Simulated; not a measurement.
The multiplicity was assumed; other spin states weren't computed. The geometry has S6 symmetry (within 0.05 Å) and had no frequency check at the DFT level, so a distortion to lower symmetry isn't ruled out.

B3LYP has the VWN-RPA correlation part, as in Gaussian. 

# H12O6V (charge +3) (charge 3, multiplicity 3)

The numbers are results of B3LYP-D3(BJ)/def2-TZVP // PBE-D3(BJ)/def2-SVP, not measurements.

```
Property                                                                Result
-------------------------------------  ---------------------------------------
highest occupied spin orbital                                        -21.49 eV
charge on the central atom (Mulliken)                                   1.16 e
total energy                                                     -1401.8623 Ha
cost                                   about 2.1 core-minutes (a rough figure)
```

Bond lengths (Å): V1–O2 2.036, V1–O5 2.037, V1–O8 2.036, V1–O11 2.036, V1–O14 2.036, V1–O17 2.036, O2–H3 0.988, O2–H4 0.988, O5–H6 0.988, O5–H7 0.988, O8–H9 0.988, O8–H10 0.988, O11–H12 0.988, O11–H13 0.988, O14–H15 0.988, O14–H16 0.988, O17–H18 0.988, O17–H19 0.988. Bond angles (°): O2–V1–O5 180.0, O2–V1–O8 90.8, O2–V1–O11 89.2, O2–V1–O14 90.9, O2–V1–O17 89.1, O5–V1–O8 89.2, O5–V1–O11 90.8, O5–V1–O14 89.2, O5–V1–O17 90.8, O8–V1–O11 180.0, O8–V1–O14 90.8, O8–V1–O17 89.2, O11–V1–O14 89.2, O11–V1–O17 90.8, O14–V1–O17 180.0, V1–O2–H3 126.8, V1–O2–H4 126.7, H3–O2–H4 106.4, V1–O5–H6 126.8, V1–O5–H7 126.7, H6–O5–H7 106.4, V1–O8–H9 126.8, V1–O8–H10 126.7, H9–O8–H10 106.4, V1–O11–H12 126.8, V1–O11–H13 126.7, H12–O11–H13 106.4, V1–O14–H15 126.8, V1–O14–H16 126.7, H15–O14–H16 106.4, V1–O17–H18 126.8, V1–O17–H19 126.7, H18–O17–H19 106.4.
Charge +3, spin multiplicity 3.
